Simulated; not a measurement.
# How the smallest direct gap on the k points sampled of Bi₂Te₂Se (R-3m, No. 166; cell taken from a computed entry) moves with the method

No measured value is used here.

```json
[
 {"level (code)": "PBEsol+SOC", "value (eV)": "0.25"},
 {"level (code)": "r²SCAN+SOC", "value (eV)": "?"},
 {"level (code)": "HSE06+SOC", "value (eV)": "0.43"},
 {"level (code)": "PBE0", "value (eV)": "0.93"},
 {"level (code)": "G0W0@PBEsol", "value (eV)": "0.89"}
]
```

**Question.** Some entries are withheld; supply them.

**Answer.** 
- r²SCAN+SOC, value (eV): 0.36

At these levels the smallest gap is indirect and lower: PBEsol+SOC 0.23, r²SCAN+SOC 0.29, HSE06+SOC 0.34 eV. Computed values are for a static lattice. Spin–orbit coupling is included only where a level's name says +SOC; with heavier elements it mostly lowers gaps and can invert bands.  G0W0@PBEsol: filled d or f shells below the valence bands can shift G0W0 gaps through exchange with them, which wasn't tested here. G0W0@PBEsol: a quasiparticle level at a band edge is in doubt. Values are at the PBEsol cell; G0W0@PBEsol at another fixed cell, with the layers repeating every 10.59 Å along c instead of 9.95 Å, so its difference from the other rows is not due to the method alone. Cutoffs and k meshes differ between the levels. The program's density-functional and Hartree–Fock values are scalar-relativistic unless marked +SOC, with PAW data made under PBE.
